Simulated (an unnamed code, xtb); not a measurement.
C4H4F+: which of two isomers lies lower

Structure X is `C=C=C[CH+]F`, a singlet and structure Y is `Cc1[cH+]c1F`, a singlet. Both are isolated ions in the gas phase, relaxed with PBE0-D3(BJ)/def2-SVP, each in the lowest conformer that the search found.

X (Å):

```xyz
9

C    -1.7423   -2.0392   -0.9741
C    -0.7907   -1.2786   -0.5664
C     0.2233   -0.4759   -0.1562
C     0.2117   -0.0677    1.1652
F     1.1245    0.6823    1.6218
H    -1.6541   -3.1351   -0.9154
H    -2.6660   -1.6123   -1.3946
H     1.0255   -0.1562   -0.8338
H    -0.5628   -0.3533    1.8923
```

Y (Å):

```yaml
atoms:
  - { symbol: C, position_ang: [-0.9762, -2.2153, -0.1147] }
  - { symbol: C, position_ang: [-0.5181, -0.8390, -0.0050] }
  - { symbol: C, position_ang: [0.4285, 0.1292, -0.3126] }
  - { symbol: C, position_ang: [-0.6476, 0.4524, 0.4424] }
  - { symbol: F, position_ang: [-1.2911, 1.3211, 1.0865] }
  - { symbol: H, position_ang: [-1.0880, -2.6349, 0.8997] }
  - { symbol: H, position_ang: [-0.2913, -2.8299, -0.7104] }
  - { symbol: H, position_ang: [-1.9853, -2.2195, -0.5611] }
  - { symbol: H, position_ang: [1.3652, 0.3806, -0.8181] }
```

Runs give these differences E(Y) − E(X): GFN2-xTB +4.2 kcal/mol; HF/STO-3G −20.1 kcal/mol (at GFN2-xTB geometries); r2SCAN-D4/def2-SVP −4.2 kcal/mol (at GFN2-xTB geometries).

Estimate which is lower in electronic energy at CCSD(T)/def2-SVP + ΔMP2/def2-TZVPP, and by roughly how much.

The CCSD(T)/def2-SVP + ΔMP2/def2-TZVPP calculation puts structure Y lower, by 2.6 kcal/mol.

The same difference at several levels:

```json
{"level": "GFN2-xTB", "geometry": "GFN2-xTB", "E(Y) − E(X) (kcal/mol)": "+4.2", "departure from the last row (kcal/mol)": "+6.8", "job, with rough time for the two": "optimisation"}
{"level": "HF/STO-3G", "geometry": "GFN2-xTB", "E(Y) − E(X) (kcal/mol)": "−20.1", "departure from the last row (kcal/mol)": "−17.5", "job, with rough time for the two": "single point, 0.44 s"}
{"level": "r2SCAN-D4/def2-SVP", "geometry": "GFN2-xTB", "E(Y) − E(X) (kcal/mol)": "−4.2", "departure from the last row (kcal/mol)": "−1.6", "job, with rough time for the two": "single point, 3.2 s"}
{"level": "PBE0-D3(BJ)/def2-SVP", "geometry": "PBE0-D3(BJ)/def2-SVP", "E(Y) − E(X) (kcal/mol)": "−7.5", "departure from the last row (kcal/mol)": "−4.9", "job, with rough time for the two": "optimisation, 76 s"}
{"level": "HF/def2-SVP", "geometry": "PBE0-D3(BJ)/def2-SVP", "E(Y) − E(X) (kcal/mol)": "−6.6", "departure from the last row (kcal/mol)": "−4.0", "job, with rough time for the two": "part of the CCSD(T) run"}
{"level": "MP2/def2-SVP", "geometry": "PBE0-D3(BJ)/def2-SVP", "E(Y) − E(X) (kcal/mol)": "−8.8", "departure from the last row (kcal/mol)": "−6.2", "job, with rough time for the two": "part of the CCSD(T) run"}
{"level": "CCSD(T)/def2-SVP", "geometry": "PBE0-D3(BJ)/def2-SVP", "E(Y) − E(X) (kcal/mol)": "−4.4", "departure from the last row (kcal/mol)": "−1.7", "job, with rough time for the two": "single point"}
{"level": "CCSD(T)/def2-SVP + ΔMP2/def2-TZVPP", "geometry": "PBE0-D3(BJ)/def2-SVP", "E(Y) − E(X) (kcal/mol)": "−2.6", "departure from the last row (kcal/mol)": "", "job, with rough time for the two": "single point, 23 s"}
```

As drawn, Y has 3 C∷C in place of 2 C=C (∷ is an aromatic bond). Structure X has no ring, Y a 3-membered ring (with an aromatic ring).

GFN2-xTB puts the two in the other order. The largest departure from CCSD(T)/def2-SVP + ΔMP2/def2-TZVPP is that of HF/STO-3G, 17.5 kcal/mol. The last row adds to CCSD(T) the change of the MP2 difference between the two basis sets, here +1.7 kcal/mol.

With harmonic frequencies from PBE0-D3(BJ)/def2-SVP (ideal gas, rigid rotor, one conformer each, 298.15 K, 1 atm): on the last row, ΔE + ΔZPE = −1.6 kcal/mol. A mode under 50 cm⁻¹ makes harmonic enthalpies and free energies unreliable, so none is given.

The correlated steps freeze 5 core orbitals. Codes used: unnamed code, xtb 6.7.1; the last row on 1 thread of Intel(R) Xeon(R) Platinum 8488C (Sapphire Rapids) on a shared host.

Wall time of the runs with 9 atoms in the input: unnamed code (12 runs), 0.2 to 91 s each. They ran on one thread of Intel Xeon Platinum 8488C (Sapphire Rapids). The times give a sense of scale. The machines were shared with other jobs. The unnamed code was a development build.
